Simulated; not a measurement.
# Relaxing Nb₂InCl₂

Computed with DFT PBE, scalar-relativistic, plane waves, PAW. Cutoff 420 eV, Γ-centred k mesh, Gaussian smearing, no spin polarisation in the final step.

Nb₂InCl₂ was placed on the ThCr2Si2 structure type (I4/mmm, No. 139), with In in place of Th, Nb in place of Cr, Cl in place of Si, at a guessed volume.

```
CELL_PARAMETERS angstrom
-2.15864 2.15864 5.66376
2.15864 -2.15864 5.66376
2.15864 2.15864 -5.66376
ATOMIC_POSITIONS crystal
Nb 0.25000 0.75000 0.50000
Nb 0.75000 0.25000 0.50000
In 0.00000 0.00000 0.00000
Cl 0.62600 0.62600 0.00000
Cl 0.37400 0.37400 0.00000
```

Cell and atoms relax at zero pressure; the relaxation can't lower the symmetry of the start. After a coarse first stage the cell is made exact in the group found at 0.06 Å.

Energies over the elements count from the elements' standard structures at the same level (Cl₂ as a molecule), with no empirical corrections.

Question: Describe the relaxed structure.

Answer: It keeps I4/mmm (No. 139), but not the shape of the type it started on. Conventional cell: a = 3.906 Å, c = 18.099 Å. Nb has 4 Cl at 2.57 Å and 4 Nb at 2.76 Å; In has 4 In at 3.91 Å and 8 Cl at 3.97 Å; Cl is coordinated by 4 Nb at 2.57 Å.

Space group I4/mmm (No. 139). a = 3.906 Å, b = 3.906 Å, c = 18.099 Å, α = 90.00°, β = 90.00°, γ = 90.00°
```
atom site symmetry x y z
  Nb    4d      -4m2  0.5000  0.0000  0.2500
  In    2a     4/mmm  0.0000  0.0000  0.0000
  Cl    4e       4mm  0.5000  0.5000  0.1575
```

Question: What are its volume, energy, density and gap?

Answer: The volume per atom is 27.6 Å³. The density is 4.5 g/cm³ and the energy over the elements is 0.06 eV/atom. The gap on the 14×14×14 mesh is 0 eV (a metal).

The final run used a 14×14×14 mesh on its 5-atom cell and 0.10 eV smearing. For metals, differences of a few meV/atom aren't resolved. No dispersion correction is applied, so the spacing between layers, chains or molecules is poorly fixed, and with it the volume and density. A structure relaxed within its symmetry needn't be a true minimum.

Cost: 4 runs of about 20 core-minutes in all, on Arm Neoverse V1 (shared hosts).